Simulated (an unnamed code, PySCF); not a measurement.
Molecule: C2H5BF, charge 0, multiplicity 2. It need not be the lowest isomer of its formula. SMILES: [CH2]B(C)F
Coordinates optimised at B3LYP-D3(BJ)/def2-TZVP (unnamed code):
```xyz
9

B      0.0517    -0.0005     0.0286
F      0.0494    -0.0579     1.3750
C      1.4226     0.0484    -0.6591
C     -1.3362     0.0106    -0.6948
H      1.5367     0.0959    -1.7361
H      2.3524     0.0378    -0.1000
H     -1.9342     0.8614    -0.3515
H     -1.9093    -0.8831    -0.4259
H     -1.2664     0.0579    -1.7815
```
Charge 0, spin multiplicity 2.


Property: enthalpy of formation at 298 K (from the atomisation energy, B3LYP-D3(BJ)/def2-TZVP harmonic zero-point and thermal terms from the unnamed code, and the atoms' enthalpies of formation in the G2/97 table, which holds older values for B and Si; no spin-orbit terms, and no core term in the frozen-core levels), in kJ/mol. Correlated levels leave the core frozen unless marked. UHF or UKS for open shells. No spin-orbit coupling. Non-relativistic. The coupled-cluster limit lacks core correlation, which all-electron functionals hold. CBS(X,Y): correlation extrapolated as X^-3; Hartree-Fock from the larger set. [CCSD(T)-MP2]/basis is that difference in the basis named.

```tsv
level	program	enthalpy of formation at 298 K (kJ/mol)
HF/aug-cc-pVDZ	unnamed code	563.4
HF/aug-cc-pVTZ	unnamed code	510.8
HF/def2-TZVPD	PySCF	515.4
HF/aug-cc-pVQZ	unnamed code	507.2
HF-D4/def2-TZVPD	PySCF + dftd4	470.0
SVWN5/def2-TZVPD	unnamed code	-741.4
revPBE-D3(BJ)/def2-TZVPD	unnamed code + dftd3	-248.6
```

Q: What does RI-MP2/CBS(aug-cc-pVTZ,aug-cc-pVQZ)+[CCSD(T)-MP2]/aug-cc-pVTZ (unnamed code) give?

A: -260.6 kJ/mol, so revPBE-D3(BJ)/def2-TZVPD differs from it by 12.0 kJ/mol.
